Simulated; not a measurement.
# Abstraction of F: C2H2F2 + C3H7O → C2H2F + C3H7FO

Gas-phase species: C2H2F2 (vinylidene fluoride) `C=C(F)F`, singlet; C3H7O `[CH2]COC`, doublet; C2H2F `C=[C]F`, doublet; C3H7FO (2-fluoroethyl methyl ether) `COCCF`, singlet. A radical takes F: the energy is the difference in strength between two C–F bonds in different surroundings.

Shapes, held fixed at every level: PBE0-D4/def2-TZVP. Flexible molecules stand in one conformer, not always the lowest. Programs: an electronic-structure code. The zero-point and thermal change to 298 K, harmonic and unscaled (PBE0-D4/def2-TZVP), is +6.7 kJ/mol.

Problem. Estimate ΔH(298 K) of this reaction.

Solution. B2PLYP/def2-TZVPP gives ΔH(298 K) = +74.5 kJ/mol; the levels span +66.6 to +81.9. The median of the levels is +76.2. No measured value is set beside it here. Spin contamination: C2H2F (⟨S²⟩ up to 0.93). Open shells run unrestricted. Core time is wall time times threads, on shared x86 and Arm servers, and rough.

```
                level                    kind  ΔH(298 K) (kJ/mol) core time (sum over the molecules)
          HF/def2-SVP            Hartree–Fock               +66.6                                  –
        HF/def2-TZVPP            Hartree–Fock               +67.8                                  –
     SPW92/def2-TZVPP                     LDA               +80.5                               18 s
   PBE0-D4/def2-TZVPP           global hybrid               +78.2                               45 s
r2SCAN0-D4/def2-TZVPP           global hybrid               +81.9                               58 s
   wB97M-V/def2-TZVPP  range-separated hybrid               +77.8                              2 min
   wB97X-V/def2-TZVPP  range-separated hybrid               +73.0                               91 s
    B2PLYP/def2-TZVPP           double hybrid               +74.5                               58 s
```

Cost: 36 timed runs behind this (inputs of 5 to 12 atoms) took 0.7 s to 6.3 min of wall time each (median 5.5 s), on 2 to 4 threads of Arm Neoverse V1 (where recorded), plus one NVIDIA H100 GPU for one of the runs. For example: PBE0-D4/def2-TZVPP single point (4 runs), 1.3 to 14 s each on 2 to 4 threads; PBE0-D4/def2-TZVP vibrational analysis (4 runs), 32 s to 6.3 min each on 2 to 4 threads. The times give a sense of scale, and aren't a controlled comparison. Some hosts and some GPUs were shared with other jobs. The program was a development build.
